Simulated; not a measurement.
**Reading a saddle point**

A first-order saddle point of AlH₂F, closed shell, PBE0-D4/def2-TZVP, with one imaginary mode of 1256i cm⁻¹:

| atom | x (Å) | y (Å) | z (Å) |
| --- | --- | --- | --- |
| Al1 | -0.3796 | -0.5067 | 0.3166 |
| F2 | 0.7049 | 0.6517 | -0.7766 |
| H3 | 0.5166 | -0.4459 | -1.1717 |
| H4 | -0.8419 | 0.3009 | 1.6316 |

Basis: def2-TZVPP and def2-QZVPP; cores frozen in the correlated methods. Extrapolation: Hartree–Fock as exp(−7.88 √X), correlation as X^−2.97.

Question: Which contacts change along the imaginary mode, and what lies on either side? (A judgement: the text doesn't fix the answer.)

Answer: Computed: The step is AlH₂F ([F][AlH2]) → AlH + HF, with the molecules in contact on both sides. Shortening one way: F2–H3; lengthening the same way: Al1–F2, Al1–H3.
```
  pair  one side (Å)  saddle (Å)  other side (Å)
 F2–H3          2.75        1.18            0.93
Al1–F2          1.65        1.93            2.48
Al1–H3          1.58        1.74            2.75
```

Question: Which side is lower, and how far does the saddle lie above each? (To be estimated.)

Answer: The calculation gives: The side with Al1–F2, Al1–H3 short is lower by 69.53 kcal/mol; the saddle lies 83.36 kcal/mol above it and 13.83 kcal/mol above the other (CCSD(T) at an estimated basis limit (MP2 extrapolated from triple and quadruple zeta, plus CCSD(T) − MP2 in triple zeta); electronic energies).

No T1 diagnostic of these runs exceeds 0.019. The restricted Hartree–Fock reference is unstable towards an unrestricted one at one or more of these structures.

Labels in which every atom is bracketed show which atoms are joined, not bond orders.

For scale, one of the runs: CCSD(T)/def2-TZVPP, 101 basis functions, launched by `dft run in.yaml --threads 2 --pin off --events-out ev --progress --plain --max-ram 4352MiB`. Hardware: 2 CPU threads of an Arm Neoverse V2, shared host. Wall time about 1.4 s.
